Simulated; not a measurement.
C₆H₁₁, 17 atoms. Hardware: 4 threads of Arm Neoverse V1 on a shared host.

Correlated methods freeze 6 core orbitals.

Problem. How many basis functions does each of these runs have, and roughly what does it cost? PBE-D4/def2-SVP, charge 0 doublet, energy, from earlier orbitals; MP2/def2-TZVP, charge 0 doublet, energy, from earlier orbitals; PBE-D4/def2-TZVP, charge 0 doublet, energy and forces, from earlier orbitals; PBE0-D4/def2-SVP, charge 0 doublet, relaxation, 5 steps; PBE0-D4/def2-SVP, charge 0 doublet, energy, from earlier orbitals; revPBE-D4/def2-TZVP, charge 0 doublet, energy, from earlier orbitals; PBE0-D4/def2-SVP, charge 0 doublet, energy with a search over starts; PBE-QIDH/def2-TZVP, charge 0 doublet, energy, from earlier orbitals; B97M-V/def2-TZVP, charge 0 doublet, energy, from earlier orbitals; PBE0-D4/def2-TZVP, charge 0 doublet, energy, from earlier orbitals; CCSD(T)/def2-SVP, charge 0 doublet, energy, from earlier orbitals; r2SCAN-D4/def2-TZVP, charge 0 doublet, energy, from earlier orbitals.

Solution. Other jobs shared the machine, so times can vary by a factor of up to 3. A dash marks memory too small to be measured apart from the calling script's.

```json
{"run": "PBE-D4/def2-SVP, charge 0 doublet, energy, from earlier orbitals", "functions": "139", "fitting or Cholesky vectors": "1586", "wall time": "2.6 s", "peak host memory (GiB)": "–"}
{"run": "PBE0-D4/def2-SVP, charge 0 doublet, energy, from earlier orbitals", "functions": "139", "fitting or Cholesky vectors": "1586", "wall time": "6 s", "peak host memory (GiB)": "–"}
{"run": "revPBE-D4/def2-TZVP, charge 0 doublet, energy, from earlier orbitals", "functions": "252", "fitting or Cholesky vectors": "1564", "wall time": "6.5 s", "peak host memory (GiB)": "–"}
{"run": "PBE0-D4/def2-SVP, charge 0 doublet, energy with a search over starts", "functions": "139", "fitting or Cholesky vectors": "1586", "wall time": "8 s", "peak host memory (GiB)": "–"}
{"run": "PBE-D4/def2-TZVP, charge 0 doublet, energy and forces, from earlier orbitals", "functions": "252", "fitting or Cholesky vectors": "1564", "wall time": "8.5 s", "peak host memory (GiB)": "–"}
{"run": "r2SCAN-D4/def2-TZVP, charge 0 doublet, energy, from earlier orbitals", "functions": "252", "fitting or Cholesky vectors": "1564", "wall time": "12 s", "peak host memory (GiB)": "–"}
{"run": "MP2/def2-TZVP, charge 0 doublet, energy, from earlier orbitals", "functions": "252", "fitting or Cholesky vectors": "1748", "wall time": "14 s", "peak host memory (GiB)": "0.81"}
{"run": "PBE0-D4/def2-TZVP, charge 0 doublet, energy, from earlier orbitals", "functions": "252", "fitting or Cholesky vectors": "1564", "wall time": "15 s", "peak host memory (GiB)": "0.91"}
{"run": "PBE0-D4/def2-SVP, charge 0 doublet, relaxation, 5 steps", "functions": "139", "fitting or Cholesky vectors": "1610", "wall time": "19 s", "peak host memory (GiB)": "–"}
{"run": "PBE-QIDH/def2-TZVP, charge 0 doublet, energy, from earlier orbitals", "functions": "252", "fitting or Cholesky vectors": "1748", "wall time": "30 s", "peak host memory (GiB)": "0.91"}
{"run": "B97M-V/def2-TZVP, charge 0 doublet, energy, from earlier orbitals", "functions": "252", "fitting or Cholesky vectors": "1564", "wall time": "31 s", "peak host memory (GiB)": "0.62"}
{"run": "CCSD(T)/def2-SVP, charge 0 doublet, energy, from earlier orbitals", "functions": "139", "fitting or Cholesky vectors": "1452", "wall time": "1.8 min", "peak host memory (GiB)": "2.8"}
```
